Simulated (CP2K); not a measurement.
**B2NH5 (SMILES BNB) at 3 levels**

Aim: a comparison of 3 runs (AM1, PM3, PM6) of B2NH5. 

The calculation is run with CP2K 2026.2.

3 further runs of the same task are left out: 3 set aside as unsound or not needed. Runs told in other sessions of the task aren't counted.

### 1 The molecule

B2NH5: 8 atoms, total charge 0, spin state singlet. As SMILES, `BNB`. The B1–H5 distance was set to 1.556 Å, away from the relaxed value.

Bond lengths: B1–N2 1.417 Å, N2–B3 1.417 Å, B1–H4 1.194 Å, N2–H6 1.011 Å, B3–H7 1.197 Å, B3–H8 1.194 Å. Angles: B1–N2–B3 125.8°, B1–N2–H6 117.1°, B3–N2–H6 117.1°, N2–B1–H4 118.5°, N2–B3–H7 119.4°, N2–B3–H8 118.5°, H7–B3–H8 122.0°. A long bond or contact: B1–H5 1.556 Å.

### 2 The energy at AM1 (run 1)

Input file job.inp:

```
&GLOBAL
  PROJECT_NAME job
  RUN_TYPE ENERGY
  PRINT_LEVEL MEDIUM
&END GLOBAL

&FORCE_EVAL
  METHOD QS
  &DFT
    CHARGE 0
    MULTIPLICITY 1
    &QS
      METHOD AM1
      EPS_DEFAULT 1.0E-10
      &SE
        &COULOMB
          CUTOFF [angstrom] 50
          RC_RANGE [angstrom] 0
        &END COULOMB
        &EXCHANGE
          CUTOFF [angstrom] 50
          RC_RANGE [angstrom] 0
        &END EXCHANGE
      &END SE
    &END QS
    &POISSON
      PERIODIC NONE
      POISSON_SOLVER ANALYTIC
    &END POISSON
    &SCF
      SCF_GUESS ATOMIC
      EPS_SCF 1.0E-06
      MAX_SCF 100
      ADDED_MOS 4
      &DIAGONALIZATION
        ALGORITHM STANDARD
      &END DIAGONALIZATION
      &MIXING
        METHOD DIRECT_P_MIXING
        ALPHA 0.4
      &END MIXING
    &END SCF
    &PRINT
      &MOMENTS
        PERIODIC F
        REFERENCE COM
        MAX_MOMENT 1
      &END MOMENTS
      &MO ON
        ENERGIES T
        OCCUPATION_NUMBERS T
        NDIGITS 6
        &EACH
          QS_SCF 0
        &END EACH
        ADD_LAST NUMERIC
      &END MO
      &HIRSHFELD OFF
      &END HIRSHFELD
    &END PRINT
  &END DFT
  &SUBSYS
    &CELL
      ABC [angstrom] 15.1 16 14.4
      PERIODIC NONE
    &END CELL
    &COORD
      B      6.630700     8.520902     6.423950
      N      7.718900     8.243702     7.288050
      B      8.154100     6.955102     7.684950
      H      6.009500     7.604602     5.977150
      H      6.280219     9.998098     6.084909
      H      8.229900     9.035502     7.653750
      H      9.090500     6.851802     8.422850
      H      7.568600     6.001902     7.268150
    &END COORD
  &END SUBSYS
&END FORCE_EVAL
```

The run is started by

```bash
OMP_NUM_THREADS=1 cp2k.psmp -i job.inp -o job.out
```

The program printed:

```text
CP2K| version string:                                       CP2K version 2026.2
[...]
 GLOBAL| Method name                                                        CP2K
[...]
 GLOBAL| Run type                                                         ENERGY
[...]
                             - Atoms:                                          8
[...]
                             - Spherical basis functions:                     17
[...]
 Number of electrons:                                                         16
[...]
     1 P_Mix/Diag. 0.40E+00    0.0     0.65335183       -10.3636350561 -1.04E+01
[...]
    15 DIIS/Diag.  0.13E-06    0.0     0.00000024       -15.2426398138 -8.19E-12
  *** SCF run converged in    15 steps ***
  Core-core repulsion energy [eV]:                            692.45066669547464
  Core Hamiltonian energy [eV]:                              -622.56193006735930
  Two-electron integral energy [eV]:                         -969.32411917712238
  Electronic energy [eV]:                                   -1107.22398965592060
  Total energy [eV]:                                         -414.77332296044580
  Atomic reference energy [eV]:                               414.79035024929101
  Heat of formation [kcal/mol]:                                 0.39265863997210
[...]
 SE_DIPOLE| Moment [Debye]         -0.55307934      -0.42103846      -0.41499987
 SE_DIPOLE| Derivative [a.u.]       0.00000000       0.00000000       0.00000000
 ENERGY| Total FORCE_EVAL ( QS ) energy [hartree]            -15.242639813796554
[...]
```

Run time: 0.99 s. Hardware: 1 thread of Intel Xeon Platinum 8259CL at 2.50GHz (Skylake/Cascade Lake), shared host; peak memory 0.22 GiB.

### 3 A single-point energy at PM3 (run 2)

Input file molecule.xyz:

```xyz
8

B     -0.747319     0.314005    -0.615059
N      0.340881     0.036805     0.249041
B      0.776081    -1.251795     0.645941
H     -1.368519    -0.602295    -1.061859
H     -1.097800     1.791200    -0.954100
H      0.851881     0.828605     0.614741
H      1.712481    -1.355095     1.383841
H      0.190581    -2.204995     0.229141
```

Input file qs.inp:

```
&GLOBAL
    PROJECT_NAME qs
    RUN_TYPE ENERGY
    PRINT_LEVEL MEDIUM
&END GLOBAL

&FORCE_EVAL
    METHOD QS
    &DFT
        CHARGE 0
        MULTIPLICITY 1
        &QS
            METHOD PM3
            EPS_DEFAULT 1.0E-10
            &SE
                &COULOMB
                    CUTOFF [angstrom] 50
                    RC_RANGE [angstrom] 0
                &END COULOMB
                &EXCHANGE
                    CUTOFF [angstrom] 50
                    RC_RANGE [angstrom] 0
                &END EXCHANGE
            &END SE
        &END QS
        &POISSON
            PERIODIC NONE
            POISSON_SOLVER ANALYTIC
        &END POISSON
        &SCF
            SCF_GUESS ATOMIC
            EPS_SCF 1.0E-06
            MAX_SCF 150
            ADDED_MOS 2
            &DIAGONALIZATION
                ALGORITHM STANDARD
            &END DIAGONALIZATION
            &MIXING
                METHOD DIRECT_P_MIXING
                ALPHA 0.4
            &END MIXING
        &END SCF
        # extra output
        &PRINT
            &MOMENTS
                PERIODIC F
                REFERENCE COM
                MAX_MOMENT 1
            &END MOMENTS
            &MO ON
                ENERGIES T
                OCCUPATION_NUMBERS T
                NDIGITS 6
                &EACH
                    QS_SCF 0
                &END EACH
                ADD_LAST NUMERIC
            &END MO
            &HIRSHFELD OFF
            &END HIRSHFELD
        &END PRINT
    &END DFT
    # structure
    &SUBSYS
        # box in angstrom
        &CELL
            ABC [angstrom] 13.1 14 12.4
            PERIODIC NONE
        &END CELL
        &TOPOLOGY
            COORD_FILE_NAME molecule.xyz
            COORD_FILE_FORMAT XYZ
            &CENTER_COORDINATES
            &END CENTER_COORDINATES
        &END TOPOLOGY
    &END SUBSYS
&END FORCE_EVAL
```

The run is started by

```bash
OMP_NUM_THREADS=1 cp2k.psmp qs.inp > qs.out
```

The program printed:

```text
CP2K| version string:                                       CP2K version 2026.2
[...]
 GLOBAL| Method name                                                        CP2K
[...]
 GLOBAL| Run type                                                         ENERGY
[...]
                             - Atoms:                                          8
[...]
                             - Spherical basis functions:                     17
[...]
 Number of electrons:                                                         16
[...]
     1 P_Mix/Diag. 0.40E+00    0.0     0.66174037        -9.0579538673 -9.06E+00
[...]
    19 DIIS/Diag.  0.22E-06    0.0     0.00000056       -13.0373862840 -3.87E-12
  *** SCF run converged in    19 steps ***
  Core-core repulsion energy [eV]:                            668.70215561073906
  Core Hamiltonian energy [eV]:                              -522.99713113555708
  Two-electron integral energy [eV]:                        -1000.94069427156569
  Electronic energy [eV]:                                   -1023.46747827133993
  Total energy [eV]:                                         -354.76532266060082
  Atomic reference energy [eV]:                               355.16598874929105
  Heat of formation [kcal/mol]:                                 9.23958023491086
[...]
 SE_DIPOLE| Moment [Debye]         -0.59315239      -0.37254359      -0.44865457
 SE_DIPOLE| Derivative [a.u.]       0.00000000       0.00000000       0.00000000
 ENERGY| Total FORCE_EVAL ( QS ) energy [hartree]            -13.037386284017447
[...]
```

Run time: 0.99 s. Hardware: 1 thread of Intel Xeon Platinum 8259CL at 2.50GHz (Skylake/Cascade Lake), shared host; peak memory 0.22 GiB.

### 4 The energy at PM6 (run 3)

Input file run.inp:

```
&FORCE_EVAL
  METHOD Quickstep
  &DFT
    &QS
      METHOD PM6
      EPS_DEFAULT 1.0E-10
      &SE
        &COULOMB
          CUTOFF [angstrom] 50
          RC_RANGE [angstrom] 0
        &END COULOMB
        &EXCHANGE
          CUTOFF [angstrom] 50
          RC_RANGE [angstrom] 0
        &END EXCHANGE
      &END SE
    &END QS
    &POISSON
      PERIODIC NONE
      POISSON_SOLVER ANALYTIC
    &END POISSON
    &SCF
      SCF_GUESS ATOMIC
      EPS_SCF 1.0E-06
      MAX_SCF 100
      ADDED_MOS 8
      &DIAGONALIZATION
        ALGORITHM STANDARD
      &END DIAGONALIZATION
      &MIXING
        METHOD DIRECT_P_MIXING
        ALPHA 0.4
      &END MIXING
    &END SCF
    &PRINT
      &MOMENTS
        PERIODIC F
        REFERENCE COM
        MAX_MOMENT 1
      &END MOMENTS
      &MO ON
        ENERGIES T
        OCCUPATION_NUMBERS T
        NDIGITS 6
        &EACH
          QS_SCF 0
        &END EACH
        ADD_LAST NUMERIC
      &END MO
      &HIRSHFELD OFF
      &END HIRSHFELD
    &END PRINT
  &END DFT
  &SUBSYS
    &CELL
      ABC 19.1 20 18.4
      PERIODIC NONE
    &END CELL
    &COORD
      UNIT bohr
      B     -1.4122282     0.5933835    -1.1622931
      N      0.6441717     0.0695514     0.4706193
      B      1.4665805    -2.3655497     1.2206516
      H     -2.5861261    -1.1381726    -2.0066227
      H     -2.0745413     3.3848774    -1.8029877
      H      1.6098218     1.5658365     1.1616921
      H      3.2361201    -2.5607584     2.6150805
      H      0.3601459    -4.1668367     0.4330137
    &END COORD
    &TOPOLOGY
      &CENTER_COORDINATES
      &END CENTER_COORDINATES
    &END TOPOLOGY
  &END SUBSYS
&END FORCE_EVAL

&GLOBAL
  PROJECT run
  RUN_TYPE ENERGY
  PRINT_LEVEL MEDIUM
&END GLOBAL
```

The run is started by

```bash
OMP_NUM_THREADS=1 cp2k.psmp -i run.inp > run.out 2>&1
```

The program printed:

```text
CP2K| version string:                                       CP2K version 2026.2
[...]
 GLOBAL| Method name                                                        CP2K
[...]
 GLOBAL| Run type                                                         ENERGY
[...]
                             - Atoms:                                          8
[...]
                             - Spherical basis functions:                     17
[...]
 Number of electrons:                                                         16
[...]
     1 P_Mix/Diag. 0.40E+00    0.0     0.72033950        -8.7595349401 -8.76E+00
[...]
    16 DIIS/Diag.  0.43E-07    0.0     0.00000012       -13.1482467559 -3.15E-12
  *** SCF run converged in    16 steps ***
  Core-core repulsion energy [eV]:                            665.14468173462342
  Core Hamiltonian energy [eV]:                              -534.67853404203493
  Two-electron integral energy [eV]:                         -976.49627441876612
  Electronic energy [eV]:                                   -1022.92667125141804
  Total energy [eV]:                                         -357.78198951679457
  Atomic reference energy [eV]:                               358.22554474929115
  Heat of formation [kcal/mol]:                                10.22862746548817
[...]
 SE_DIPOLE| Moment [Debye]         -0.58530046      -1.01966074      -0.41404519
 SE_DIPOLE| Derivative [a.u.]       0.00000000       0.00000000       0.00000000
 ENERGY| Total FORCE_EVAL ( QS ) energy [hartree]            -13.148246755946989
[...]
```

Wall time 1.1 s (1 thread of Intel Xeon Platinum 8259CL at 2.50GHz (Skylake/Cascade Lake), shared host); peak memory 0.22 GiB.

### 5 All runs side by side

```csv
run,level,iteration cap,cell,energy (Eh),dipole moment (D),HOMO energy (eV),LUMO energy (eV),wall time
1,AM1,100,"(15.1, 16, 14.4)",-15.242640,0.81,-10.30,1.53,0.99 s
2,PM3,150,"(13.1, 14, 12.4)",-13.037386,0.83,-10.61,0.23,0.99 s
3,PM6,100,"(19.1, 20, 18.4)",-13.148247,1.25,-10.28,-0.28,1.1 s
```

### 6 Results

| quantity | value |
| --- | --- |
| run 3: total energy | -13.14825 Eh |
| run 3: dipole moment | 1.25 D |
| run 3: HOMO energy | -10.28 eV |
| run 3: LUMO energy | -0.28 eV |
| run 3: HOMO–LUMO gap | 10.00 eV |
| run 3: heat of formation | 10.2 kcal/mol |

The dipole moment (its size) runs from 0.81 D (AM1) to 1.25 D (PM6). The HOMO–LUMO gap runs from 10.00 eV (PM6) to 11.82 eV (AM1). Force-field and semi-empirical energies have zeros of their own, so their totals don't compare. All runs together took 3 s, the longest 1.1 s.
